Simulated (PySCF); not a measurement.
Compound: C4H7OS (doublet state).
Atom-mapped SMILES: `[CH3:1][S:2][C:3]1[CH2:4][CH2:5][O:6]1` (hydrogens: H7, H8, H9 on C1; H10, H11 on C4; H12, H13 on C5)

Structure used (GFN2-xTB), in Å, numbered top down from 1:
```xyz
13
C4H7OS angstrom
C      2.5054    0.0980   -0.4519
S      1.2136    1.2664    0.0783
C     -0.1523    0.3541   -0.4673
C     -1.6047    0.6669   -0.2346
C     -1.6962   -0.8355    0.0574
O     -0.2906   -1.0009   -0.1400
H      2.5929    0.1308   -1.5337
H      2.2202   -0.8949   -0.1199
H      3.4323    0.4108    0.0162
H     -2.1482    1.0121   -1.1133
H     -1.8282    1.3226    0.6066
H     -1.9782   -1.0992    1.0791
H     -2.2703   -1.4306   -0.6558
```

The hyperfine couplings belong to this conformer and change with its torsions.

Computed, not measured: UKS B3LYP, pcH-1 on C H O S, non-relativistic, mean-field spin-orbit, GIAO in PySCF. Geometry: GFN2-xTB, one conformer, isolated molecule. The geometry wasn't refined by DFT: couplings that depend on bond lengths, twists or pyramidal angles can differ widely from those at the functional's own minimum. The SCF solution wasn't tested for stability.

Task: What is the g tensor, term by term?

Result: 
```tsv
Δg (ppm)	1	2	3
relativistic mass correction	-207	-207	-207
gauge correction	13	39	17
orbital Zeeman/spin–orbit	-591	2421	4321
total	-785	2253	4131
```

So g = 2.00153, 2.00457, 2.00645 and g_iso = 2.00419; the tensor is rhombic: the two nearest values differ by 38 % of g3 − g1. Axes: g2 points within 12° of the S2–C3 bond and g3 points within 10° of the C1–S2 bond.

Task: Average each term over the three axes. Which is largest in size?

Result: The orbital-Zeeman/spin–orbit term 2050, the mass correction -207 and the gauge correction 23 ppm, for a total of 1866 ppm. The orbital-Zeeman/spin–orbit term is the largest in size. The mass correction is the same along every axis, so the anisotropy comes from the other two: their spans along these axes are 27 (gauge) and 4912 ppm (orbital Zeeman/spin–orbit).

Task: At 9.462 GHz, how far is the centre of the isotropic spectrum from where a free electron (g = 2.002319) resonates?

Result: B = hν/(g μB) with μB/h = 13.99624 MHz/mT gives 337.63 mT for the free electron and 337.31 mT at g_iso, 0.31 mT lower.

Task: In a frozen sample, at which fields do the three g values resonate at 9.5, 34, 94 and 263 GHz (hyperfine left aside), and which band first spreads them over more than twice a line width of 1.0 mT?

Result: 
```tsv
band	GHz	B(g3) mT	B(g2) mT	B(g1) mT	spread mT
X	9.5	338.29	338.60	339.12	0.83
Q	34.0	1210.71	1211.84	1213.68	2.97
W	94.0	3347.25	3350.38	3355.47	8.22
J	263.0	9365.17	9373.95	9388.18	23.01
```

The spread grows in proportion to the frequency. Q band is the first where it exceeds 2.0 mT.

The largest Mulliken spin populations are on C3 (+0.73), S2 (+0.12) and O6 (+0.11). C3 is the only atom above +0.15. The angles at C3 add up to 342.1°, so it is pyramidal.

The HOMO–LUMO gaps are 4.99 eV among the α and 5.40 eV among the β orbitals.

The PySCF run behind this (13 atoms in its input) took 1.7 min (wall time) on one thread of Intel Xeon at 2.5 GHz, with a peak memory of 0.87 GiB. The host was shared with other jobs, which can slow a run.
